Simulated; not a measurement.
Input for the program: R-wB97X-V/def2-TZVPPD on CH3Cl (SMILES CCl). Files ending in .json are basis or fitting sets from the Basis Set Exchange.

Input:
```yaml
crystal:
  periodic: [false, false, false]
  atoms:
    - {symbol: C, position_ang: [0.70464265, -0.91926058, 3.40704521]}
    - {symbol: Cl, position_ang: [-0.44956732, 0.45788454, 3.51959093]}
    - {symbol: H, position_ang: [0.77944182, -1.21072720, 2.36483891]}
    - {symbol: H, position_ang: [1.66417549, -0.58345657, 3.78800038]}
    - {symbol: H, position_ang: [0.31557310, -1.73207091, 4.01248102]}
basis:
  gaussian:
    orbitals: def2-TZVPPD.json
hamiltonian:
  xc: {name: wB97X-V}
scf: {lower_state_search: off}
```

The head of its log:

```
WARN dft: RAYON_NUM_THREADS=1 ignored (pool sized by the plan → 1); use --threads N
Functional definition: wB97X-V
these checks for a lower state are left out or cut short: stability, starts, cluster_reference, orbital_swaps, neighbouring_geometries, increment
integrals: 0.06 GiB planned
678 factors; their error is unknown
integrals: 0.09 GiB planned
181 factors; integrals over basis functions are off by at most 2.5e-5 eV
mean field: 0.55 GiB planned
mean field evaluation 1: about -13606.4829 eV, gradient 1.9e1 eV
mean field evaluation 2: about -13606.9900 eV, gradient 1.1e1 eV
```

Task: What total energy does the run end on?

Result: -500.0585 hartree.
